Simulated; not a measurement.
Q: Name a neutral molecule of C, Cl, S and H with vertical ionisation energy (CCSD(T)/CBS(def2)) between 8.80 and 9.10 eV and HOMO–LUMO gap (PBE/def2-TZVPP) between 4.15 and 4.45 eV (PBE0-D4/def2-TZVP geometry).

A: `Clc1cccs1` (8.97 eV, 4.18 eV). Other molecules can fit too; these were computed, each in one conformer that needn't be the lowest.

Wall-clock time of a run on this molecule: PBE0-D4/def2-TZVP vibrational analysis, 99 s. It ran on one NVIDIA H100 GPU, with 2 threads (processor not recorded). Shared GPU; development build.
